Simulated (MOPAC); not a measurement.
# C4H5N (SMILES C#C/N=C\C), step by step

Aim: a geometry optimisation (singlet C4H5N, PM6), then the harmonic vibrations (singlet C4H5N, PM6), then energy and one-electron properties (singlet C4H5N, PM6), then a single-point energy (doublet C4H5N+, PM6), then a structure relaxation (doublet C4H5N+, PM6) of C4H5N. 

The results are computed with MOPAC 23.2.5.

3 further runs of the same task are left out: 2 that didn't finish, 1 set aside as unsound or not needed.

**1. The structure to begin with**

C4H5N has 10 atoms, charge 0, and is taken as a singlet. As SMILES, `C#C/N=C\C`. All atoms were displaced at random from a relaxed shape. The run starts from this shape.

Bond lengths: C1–C2 1.205 Å, C2–N3 1.307 Å, N3–C4 1.302 Å, C4–C5 1.553 Å, C1–H6 0.961 Å, C4–H7 1.053 Å, C5–H8 1.210 Å, C5–H9 1.125 Å, C5–H10 1.003 Å. Some angles: C1–C2–N3 169.1°, C2–N3–C4 121.5°, N3–C4–C5 136.5°, C2–C1–H6 177.8°, N3–C4–H7 110.8°, C5–C4–H7 112.5°, C4–C5–H8 98.1°, C4–C5–H9 114.4°, C4–C5–H10 112.8°, H8–C5–H9 99.0°.

**2. A structure relaxation at PM6 (COSMO water) (run 1)**

File run.mop:

```
PM6 PRECISE LBFGS CYCLES=300 EPS=78.4 GNORM=0.5 THREADS=1 AUX(PRECISION=6)
job C4H5N

C     -1.359670 1     1.957301 1     1.002239 1
C     -1.220811 1     0.851596 1     0.543004 1
N     -1.313600 1    -0.334636 1     0.003386 1
C     -0.265009 1    -0.960378 1    -0.449199 1
C      1.264015 1    -0.694627 1    -0.515412 1
H     -1.484176 1     2.849609 1     1.336351 1
H     -0.522058 1    -1.923671 1    -0.789355 1
H      1.292423 1     0.309210 1     0.158703 1
H      1.882022 1    -1.366099 1     0.141752 1
H      1.605455 1    -0.621600 1    -1.455931 1
```

On the command line:

```bash
$ mopac run.mop
```

run.out:

```text
MOPAC v23.2.5
PM6 CALCULATION RESULTS
[...]
 *  GNORM      - EXIT WHEN GRADIENT NORM DROPS BELOW 0.500
[...]
           Empirical Formula: C4 H5 N  =    10 atoms
      MOLECULAR POINT GROUP   :   C1
[...]
 CYCLE:     1 TIME:   0.004 TIME LEFT:  2.00D  GRAD.:   192.937 HEAT:  83.36419
[...]
 CYCLE:    41 TIME:   0.004 TIME LEFT:  2.00D  GRAD.:     0.491 HEAT:  63.74345
[...]
     HERBERTS TEST WAS SATISFIED IN BFGS
     SCF FIELD WAS ACHIEVED
[...]
          FINAL HEAT OF FORMATION =         63.74345 KCAL/MOL =     266.70258 KJ/MOL
          VAN DER WAALS AREA      =        116.56 SQUARE ANGSTROMS
          DIELECTRIC ENERGY       =         -0.33038 EV
          COSMO AREA              =        116.56 SQUARE ANGSTROMS
          COSMO VOLUME            =        100.75 CUBIC ANGSTROMS
          GRADIENT NORM           =          0.49139          =       0.15539 PER ATOM
          IONIZATION POTENTIAL    =         10.179862 EV
          HOMO LUMO ENERGIES (EV) =        -10.180 -0.242
          NO. OF FILLED LEVELS    =         13
          MOLECULAR WEIGHT        =         67.0902         POINT GROUP:  Cs
[...]
                             CARTESIAN COORDINATES
   1    C       -1.336209154     1.972124957     0.989145999
   2    C       -1.243786986     0.869679744     0.501627804
   3    N       -1.303560665    -0.380129291    -0.033009203
   4    C       -0.256510316    -1.044944312    -0.430166852
   5    C        1.166939718    -0.629283282    -0.401368180
   6    H       -1.416113728     2.916163492     1.405698000
   7    H       -0.453943706    -2.054881762    -0.844925956
   8    H        1.344856706     0.344716964     0.079466706
   9    H        1.791984544    -1.367863402     0.131070953
  10    H        1.584934586    -0.558878107    -1.422001271
           Empirical Formula: C4 H5 N  =    10 atoms
[...]
              NET ATOMIC CHARGES AND DIPOLE CONTRIBUTIONS
  ATOM NO.   TYPE          CHARGE      No. of ELECS.   s-Pop       p-Pop
    1          C          -0.290948        4.2909     1.15124     3.13970
    2          C           0.035967        3.9640     1.08137     2.88266
    3          N          -0.368855        5.3689     1.67431     3.69455
    4          C           0.206072        3.7939     1.12880     2.66513
    5          C          -0.585136        4.5851     1.09301     3.49213
    6          H           0.219470        0.7805     0.78053
    7          H           0.178269        0.8217     0.82173
    8          H           0.193416        0.8066     0.80658
    9          H           0.204800        0.7952     0.79520
   10          H           0.206944        0.7931     0.79306
 DIPOLE           X         Y         Z       TOTAL
 POINT-CHG.     3.134    -1.464    -0.987     3.598
 HYBRID         0.737     0.360     0.074     0.824
 SUM            3.872    -1.105    -0.913     4.128
[...]
 * JOB ENDED NORMALLY *
[...]
```

Run time: 0.16 s. Hardware: 1 thread of Intel Xeon 6975P-C (Granite Rapids), shared host.

Steps, from the record of the run:

| step | energy from the first frame kept (eV) | largest force (eV/Å) |
| --- | --- | --- |
| 0 | 0.0000 | 5.9516 |
| 2 | -0.6359 | 1.2116 |
| 4 | -0.1421 | 5.2004 |
| 6 | -0.7784 | 0.7486 |
| 8 | -0.8182 | 1.3381 |
| 10 | -0.8357 | 0.2081 |
| 12 | -0.8438 | 0.2671 |
| 14 | -0.8461 | 0.0810 |
| 16 | -0.8472 | 0.0772 |
| 18 | -0.8476 | 0.1433 |
| 20 | -0.8489 | 0.0268 |
| 22 | -0.8484 | 0.0332 |
| 24 | -0.8487 | 0.2622 |
| 26 | -0.8490 | 0.0238 |
| 28 | -0.8493 | 0.0420 |
| 30 | -0.8496 | 0.0275 |
| 32 | -0.8495 | 0.0156 |
| 34 | -0.8497 | 0.0474 |
| 36 | -0.8497 | 0.0150 |
| 38 | -0.8507 | 0.0233 |
| 40 | -0.8508 | 0.0137 |

After the run. Bond lengths: C1–C2 1.209 Å, C2–N3 1.361 Å, N3–C4 1.302 Å, C4–C5 1.483 Å, C1–H6 1.035 Å, C4–H7 1.109 Å, C5–H8 1.101 Å, C5–H9 1.104 Å, C5–H10 1.105 Å. Some angles: C1–C2–N3 173.1°, C2–N3–C4 123.6°, N3–C4–C5 128.5°, C2–C1–H6 179.9°, N3–C4–H7 115.8°, C5–C4–H7 115.7°, C4–C5–H8 114.3°, C4–C5–H9 111.4°, C4–C5–H10 111.3°, H8–C5–H9 106.8°.

**3. Vibrational wavenumbers at PM6 (COSMO water) (run 2)**

File job.mop:

```
force eps=78.4 thermo(100,1000,300) pm6 aux(precision=6) t=10m threads=1
C4H5N, PM6

C     -1.336209 +1     1.972125 +1     0.989146 +1
C     -1.243787 +1     0.869680 +1     0.501628 +1
N     -1.303561 +1    -0.380129 +1    -0.033009 +1
C     -0.256510 +1    -1.044944 +1    -0.430167 +1
C      1.166940 +1    -0.629283 +1    -0.401368 +1
H     -1.416114 +1     2.916163 +1     1.405698 +1
H     -0.453944 +1    -2.054882 +1    -0.844926 +1
H      1.344857 +1     0.344717 +1     0.079467 +1
H      1.791985 +1    -1.367863 +1     0.131071 +1
H      1.584935 +1    -0.558878 +1    -1.422001 +1
```

On the command line:

```bash
$ mopac job.mop
```

job.out:

```text
MOPAC v23.2.5
PM6 CALCULATION RESULTS
[...]
           Empirical Formula: C4 H5 N  =    10 atoms
      MOLECULAR POINT GROUP   :   Cs
[...]
 DIPOLE           X         Y         Z       TOTAL
 POINT-CHG.     1.981    -3.010     0.009     3.603
 HYBRID        -0.301    -0.766     0.000     0.823
 SUM            1.679    -3.776     0.009     4.132
          GRADIENT NORM =   0.52103
[...]
          ZERO POINT ENERGY      45.476 KCAL/MOL
[...]
 FREQUENCY           192.40         C  4 -- C  5         +18.2% (246.1%)      0.1%
[...]
 FREQUENCY           247.25         C  5 -- H  8         +33.6% (198.8%)      0.4%
[...]
 FREQUENCY          2693.24         C  5 -- H  8         +56.7% ( 77.1%)     99.4%
[...]
 FREQUENCY          2696.12         C  5 -- H 10         +49.6% ( 72.4%)     99.5%
[...]
 FREQUENCY          2801.52         C  5 -- H  9         +36.4% ( 58.1%)     96.4%
[...]
 FREQUENCY          2831.17         C  1 -- H  6         +90.6% ( 98.3%)    100.0%
[...]
   TEMP. (K)   PARTITION FUNCTION   H.O.F.    ENTHALPY  HEAT CAPACITY ENTROPY
                                   KCAL/MOL   CAL/MOLE    CAL/K/MOL  CAL/K/MOL
 298.00  VIB.     0.4444D+01                  1561.9405    12.5893     8.2057
         ROT.     0.7729D+05                   888.2803     2.9808    25.3474
         INT.     0.3435D+06                  2450.2208    15.5701    33.5530
         TRA.     0.5313D+27                  1480.4672     4.9680    38.5260
         TOT.                       63.732    3930.6880    20.5381    72.0790
 100.00  VIB.     0.1119D+01                    74.0901     2.6312     0.9635
         ROT.     0.1502D+05                   298.0806     2.9808    22.0925
[...]
           FORCE CONSTANT IN CARTESIAN COORDINATES (Millidynes/A)
    ATOM   CHEMICAL       X               Y               Z
   NUMBER   SYMBOL  FORCE CONSTANT  FORCE CONSTANT  FORCE CONSTANT
      1       C       20.683672        0.845794        0.926747
      2       C       23.521128        1.540046        1.178649
      3       N       12.114409        7.461284        1.024766
      4       C        9.558703       10.985300        2.549794
      5       C        6.339443        7.425595        5.680903
      6       H        4.322049        0.298078        0.315656
      7       H        3.845783        1.031052        0.372913
      8       H        3.886193        0.958410        0.490110
      9       H        1.162139        1.495947        2.721993
     10       H        1.165030        1.513407        2.701641
[...]
 * JOB ENDED NORMALLY *
[...]
```

Run time: 0.2 s. Hardware: 1 thread of Intel Xeon 6975P-C (Granite Rapids), shared host.

**4. The charge distribution at PM6 (COSMO water) (run 3)**

File mol.mop:

```
PM6 ESP BONDS EPS=78.4 LOCALIZE 1SCF CHARGE=0 AUX(PRECISION=6) THREADS=1
PM6 properties

C     -1.336209 +1     1.972125 +1     0.989146 +1
C     -1.243787 +1     0.869680 +1     0.501628 +1
N     -1.303561 +1    -0.380129 +1    -0.033009 +1
C     -0.256510 +1    -1.044944 +1    -0.430167 +1
C      1.166940 +1    -0.629283 +1    -0.401368 +1
H     -1.416114 +1     2.916163 +1     1.405698 +1
H     -0.453944 +1    -2.054882 +1    -0.844926 +1
H      1.344857 +1     0.344717 +1     0.079467 +1
H      1.791985 +1    -1.367863 +1     0.131071 +1
H      1.584935 +1    -0.558878 +1    -1.422001 +1
```

On the command line:

```bash
$ mopac mol.mop
```

mol.out:

```text
MOPAC v23.2.5
PM6 CALCULATION RESULTS
[...]
           Empirical Formula: C4 H5 N  =    10 atoms
      MOLECULAR POINT GROUP   :   Cs
[...]
     SCF FIELD WAS ACHIEVED
[...]
          FINAL HEAT OF FORMATION =         63.74345 KCAL/MOL =     266.70258 KJ/MOL
          VAN DER WAALS AREA      =        116.56 SQUARE ANGSTROMS
          DIELECTRIC ENERGY       =         -0.33038 EV
          COSMO AREA              =        116.56 SQUARE ANGSTROMS
          COSMO VOLUME            =        100.75 CUBIC ANGSTROMS
          IONIZATION POTENTIAL    =         10.179851 EV
          HOMO LUMO ENERGIES (EV) =        -10.180 -0.242
          NO. OF FILLED LEVELS    =         13
          MOLECULAR WEIGHT        =         67.0902         POINT GROUP:  Cs
[...]
                             CARTESIAN COORDINATES
   1    C       -1.336209000     1.972125000     0.989146000
   2    C       -1.243787000     0.869680000     0.501628000
   3    N       -1.303561000    -0.380129000    -0.033009000
   4    C       -0.256510000    -1.044944000    -0.430167000
   5    C        1.166940000    -0.629283000    -0.401368000
   6    H       -1.416114000     2.916163000     1.405698000
   7    H       -0.453944000    -2.054882000    -0.844926000
   8    H        1.344857000     0.344717000     0.079467000
   9    H        1.791985000    -1.367863000     0.131071000
  10    H        1.584935000    -0.558878000    -1.422001000
           Empirical Formula: C4 H5 N  =    10 atoms
[...]
              NET ATOMIC CHARGES AND DIPOLE CONTRIBUTIONS
  ATOM NO.   TYPE          CHARGE      No. of ELECS.   s-Pop       p-Pop
    1          C          -0.290932        4.2909     1.15125     3.13968
    2          C           0.035949        3.9641     1.08137     2.88268
    3          N          -0.368839        5.3688     1.67431     3.69453
    4          C           0.206034        3.7940     1.12880     2.66516
    5          C          -0.585099        4.5851     1.09301     3.49209
    6          H           0.219473        0.7805     0.78053
    7          H           0.178277        0.8217     0.82172
    8          H           0.193408        0.8066     0.80659
    9          H           0.204792        0.7952     0.79521
   10          H           0.206937        0.7931     0.79306
 DIPOLE           X         Y         Z       TOTAL
 POINT-CHG.     3.134    -1.464    -0.987     3.598
 HYBRID         0.737     0.360     0.074     0.824
 SUM            3.871    -1.104    -0.913     4.128
[...]
 * JOB ENDED NORMALLY *
[...]
```

It took 0.08 s on 1 thread of Intel Xeon 6975P-C (Granite Rapids), shared host.

Atomic charges (e):

| atom | program's own | ESP |
| --- | --- | --- |
| C1 | -0.291 | -0.651 |
| C2 | +0.036 | +0.345 |
| N3 | -0.369 | -0.608 |
| C4 | +0.206 | +0.450 |
| C5 | -0.585 | -0.926 |
| H6 | +0.219 | +0.397 |
| H7 | +0.178 | +0.150 |
| H8 | +0.193 | +0.271 |
| H9 | +0.205 | +0.285 |
| H10 | +0.207 | +0.287 |

**5. The doublet cation: a single-point energy at PM6 (COSMO water) (run 4)**

File c4h5n.mop:

```
PM6 CHARGE=1 DOUBLET 1SCF OPEN(1,1) DISP RHF EPS=78.4 AUX(PRECISION=6) THREADS=1
C4H5N

C     -1.336209 +1     1.972125 +1     0.989146 +1
C     -1.243787 +1     0.869680 +1     0.501628 +1
N     -1.303561 +1    -0.380129 +1    -0.033009 +1
C     -0.256510 +1    -1.044944 +1    -0.430167 +1
C      1.166940 +1    -0.629283 +1    -0.401368 +1
H     -1.416114 +1     2.916163 +1     1.405698 +1
H     -0.453944 +1    -2.054882 +1    -0.844926 +1
H      1.344857 +1     0.344717 +1     0.079467 +1
H      1.791985 +1    -1.367863 +1     0.131071 +1
H      1.584935 +1    -0.558878 +1    -1.422001 +1
```

On the command line:

```bash
$ mopac c4h5n.mop
```

c4h5n.out:

```text
MOPAC v23.2.5
PM6 CALCULATION RESULTS
[...]
           Empirical Formula: C4 H5 N  =    10 atoms
      MOLECULAR POINT GROUP   :   Cs
[...]
     SCF FIELD WAS ACHIEVED
[...]
     *    WARNING - An energy term is incorrect or missing!
     *    FINAL HEAT OF FORMATION     =    231.33797 KCAL/MOL
     *    SUM OF CONTRIBUTIONS TO HoF =    219.33797 KCAL/MOL
     *                     DIFFERENCE =     12.00000 KCAL/MOL
          VAN DER WAALS AREA      =        116.56 SQUARE ANGSTROMS
          TOTAL ENERGY            =       -728.32005 EV
          ELECTRONIC ENERGY       =       -827.47214 EV
          CORE-CORE REPULSION     =         99.15209 EV
          DIELECTRIC ENERGY       =         -2.40742 EV
          COSMO AREA              =        116.56 SQUARE ANGSTROMS
          COSMO VOLUME            =        100.75 CUBIC ANGSTROMS
          IONIZATION POTENTIAL    =         12.126672 EV          STATE:   1 DOUBLET A'
[...]
          NO. OF FILLED LEVELS    =         12
[...]
                             CARTESIAN COORDINATES
   1    C       -1.336209000     1.972125000     0.989146000
   2    C       -1.243787000     0.869680000     0.501628000
   3    N       -1.303561000    -0.380129000    -0.033009000
   4    C       -0.256510000    -1.044944000    -0.430167000
   5    C        1.166940000    -0.629283000    -0.401368000
   6    H       -1.416114000     2.916163000     1.405698000
   7    H       -0.453944000    -2.054882000    -0.844926000
   8    H        1.344857000     0.344717000     0.079467000
   9    H        1.791985000    -1.367863000     0.131071000
  10    H        1.584935000    -0.558878000    -1.422001000
           Empirical Formula: C4 H5 N  =    10 atoms
[...]
              NET ATOMIC CHARGES AND DIPOLE CONTRIBUTIONS
  ATOM NO.   TYPE          CHARGE      No. of ELECS.   s-Pop       p-Pop
    1          C           0.151569        3.8484     1.18331     2.66512
    2          C          -0.006534        4.0065     1.09265     2.91388
    3          N           0.004973        4.9950     1.56140     3.43363
    4          C           0.229670        3.7703     1.14685     2.62347
    5          C          -0.530990        4.5310     1.09662     3.43437
    6          H           0.251590        0.7484     0.74841
    7          H           0.227999        0.7720     0.77200
    8          H           0.208162        0.7918     0.79184
    9          H           0.230765        0.7692     0.76924
   10          H           0.232797        0.7672     0.76720
 DIPOLE           X         Y         Z       TOTAL
 POINT-CHG.     1.208     0.758     0.174     1.436
 HYBRID        -0.196     0.083     0.056     0.220
 SUM            1.012     0.841     0.230     1.335
[...]
 * JOB ENDED NORMALLY *
[...]
```

Wall time 0.06 s (1 thread of Intel Xeon 6975P-C (Granite Rapids), shared host).

**6. The doublet cation: a geometry optimisation at PM6 (COSMO water) (run 5)**

File job.mop:

```
PM6 RHF CYCLES=200 EPS=78.4 GNORM=0.5 OPEN(1,1) EF CHARGE=1 DOUBLET AUX(PRECISION=6) T=10M THREADS=1


C     -1.336209 1     1.972125 1     0.989146 1
C     -1.243787 1     0.869680 1     0.501628 1
N     -1.303561 1    -0.380129 1    -0.033009 1
C     -0.256510 1    -1.044944 1    -0.430167 1
C      1.166940 1    -0.629283 1    -0.401368 1
H     -1.416114 1     2.916163 1     1.405698 1
H     -0.453944 1    -2.054882 1    -0.844926 1
H      1.344857 1     0.344717 1     0.079467 1
H      1.791985 1    -1.367863 1     0.131071 1
H      1.584935 1    -0.558878 1    -1.422001 1
```

On the command line:

```bash
$ mopac job.mop
```

job.out:

```text
MOPAC v23.2.5
PM6 CALCULATION RESULTS
[...]
 *  GNORM      - EXIT WHEN GRADIENT NORM DROPS BELOW 0.500
[...]
           Empirical Formula: C4 H5 N  =    10 atoms
      MOLECULAR POINT GROUP   :   Cs
[...]
 CYCLE:     1 TIME:   0.039 TIME LEFT: 10.00M  GRAD.:   178.775 HEAT:  231.3380
[...]
 CYCLE:    33 TIME:   0.012 TIME LEFT:  9.99M  GRAD.:     0.461 HEAT:  210.6624
[...]
     SCF FIELD WAS ACHIEVED
[...]
          FINAL HEAT OF FORMATION =        210.66235 KCAL/MOL =     881.41127 KJ/MOL
          VAN DER WAALS AREA      =        119.94 SQUARE ANGSTROMS
          DIELECTRIC ENERGY       =         -2.36928 EV
          COSMO AREA              =        119.94 SQUARE ANGSTROMS
          COSMO VOLUME            =        101.03 CUBIC ANGSTROMS
          GRADIENT NORM           =          0.46069          =       0.14568 PER ATOM
          IONIZATION POTENTIAL    =         10.459220 EV          STATE:   1 DOUBLET A'
          HOMO (SOMO) LUMO (EV)   =      -10.782 ( -6.573) -1.629
          NO. OF FILLED LEVELS    =         12
          AND NO. OF OPEN LEVELS  =          1
          MOLECULAR WEIGHT        =         67.0902         POINT GROUP:  Cs
[...]
                             CARTESIAN COORDINATES
   1    C       -1.815410055     2.087708164     1.097516128
   2    C       -1.266934734     1.021352534     0.572819735
   3    N       -0.867754262    -0.046096318     0.066027489
   4    C       -0.172839999    -1.006754386    -0.425574448
   5    C        1.292896699    -0.956858363    -0.562598816
   6    H       -2.229201077     2.950084826     1.516693075
   7    H       -0.712733373    -1.930052107    -0.767156175
   8    H        1.786047218    -0.040709320    -0.189358855
   9    H        1.782668538    -1.805837616    -0.034778715
  10    H        1.610812787    -1.063059991    -1.624418250
           Empirical Formula: C4 H5 N  =    10 atoms
[...]
              NET ATOMIC CHARGES AND DIPOLE CONTRIBUTIONS
  ATOM NO.   TYPE          CHARGE      No. of ELECS.   s-Pop       p-Pop
    1          C           0.097281        3.9027     1.19925     2.70347
    2          C           0.016077        3.9839     1.04743     2.93649
    3          N           0.009182        4.9908     1.40995     3.58087
    4          C           0.268783        3.7312     1.13504     2.59618
    5          C          -0.560287        4.5603     1.09361     3.46668
    6          H           0.253232        0.7468     0.74677
    7          H           0.239334        0.7607     0.76067
    8          H           0.213253        0.7867     0.78675
    9          H           0.230963        0.7690     0.76904
   10          H           0.232182        0.7678     0.76782
 DIPOLE           X         Y         Z       TOTAL
 POINT-CHG.    -0.218    -0.336    -0.130     0.421
 HYBRID         0.043     0.003    -0.004     0.043
 SUM           -0.175    -0.333    -0.134     0.399
[...]
 * JOB ENDED NORMALLY *
[...]
```

Run time: 0.54 s. Hardware: 1 thread of Intel Xeon 6975P-C (Granite Rapids), shared host.

Steps, from the record of the run:

| step | energy from the first frame kept (eV) | largest force (eV/Å) |
| --- | --- | --- |
| 0 | 0.0000 | 5.4426 |
| 2 | -0.4971 | 3.8053 |
| 4 | -0.5521 | 3.7165 |
| 6 | -0.6394 | 2.5917 |
| 8 | -0.6623 | 1.8898 |
| 10 | -0.6932 | 1.8575 |
| 12 | -0.7177 | 0.6807 |
| 14 | -0.7523 | 0.3741 |
| 16 | -0.7792 | 0.9140 |
| 18 | -0.8259 | 0.5000 |
| 20 | -0.8679 | 1.1685 |
| 22 | -0.8864 | 0.1620 |
| 24 | -0.8924 | 0.3831 |
| 26 | -0.8944 | 0.1441 |
| 28 | -0.8961 | 0.0642 |
| 30 | -0.8969 | 0.0259 |
| 32 | -0.8966 | 0.0125 |

After the run. Bond lengths: C1–C2 1.309 Å, C2–N3 1.247 Å, N3–C4 1.284 Å, C4–C5 1.473 Å, C1–H6 1.044 Å, C4–H7 1.123 Å, C5–H8 1.105 Å, C5–H9 1.113 Å, C5–H10 1.113 Å. Some angles: C1–C2–N3 173.8°, C2–N3–C4 165.8°, N3–C4–C5 123.3°, C2–C1–H6 178.5°, N3–C4–H7 118.1°, C5–C4–H7 118.6°, C4–C5–H8 116.1°, C4–C5–H9 111.6°, C4–C5–H10 111.7°, H8–C5–H9 106.0°.

**7. Results**

| quantity | value |
| --- | --- |
| run 1, PM6: dipole moment | 4.13 D |
| run 1, PM6: HOMO energy | -10.18 eV |
| run 1, PM6: LUMO energy | -0.24 eV |
| run 1, PM6: HOMO–LUMO gap | 9.94 eV |
| run 1, PM6: heat of formation | 63.7 kcal/mol |
| run 2, PM6: lowest harmonic wavenumber | 192 cm⁻¹ |
| run 2, PM6: highest harmonic wavenumber | 2831 cm⁻¹ |
| run 2, PM6: zero-point energy | 190.3 kJ/mol |
| doublet cation, run 4: total energy | -26.76527 Eh |
| doublet cation, run 4: heat of formation | 231.3 kcal/mol |
| doublet cation, run 5: heat of formation | 210.7 kcal/mol |
| vertical ionisation energy (to the doublet cation) | 7.268 eV |
| adiabatic ionisation energy (to the doublet cation, no zero-point term) | 6.371 eV |

What this shows: The vertical ionisation energy comes to 7.27 eV (168 kcal/mol). The continuum is in equilibrium with both charges, so this lies below a true vertical value in solution, where the slow polarisation stays frozen. The adiabatic ionisation energy (to the doublet cation, no zero-point term) is 6.37 eV (615 kJ/mol). The optimisation (run 1, PM6) took 40 steps and changed the energy by -0.851 eV. All 24 modes (run 2, PM6) are real, so the shape is a minimum at this level. The optimisation (doublet cation, run 5) took 32 steps and changed the energy by -0.897 eV.
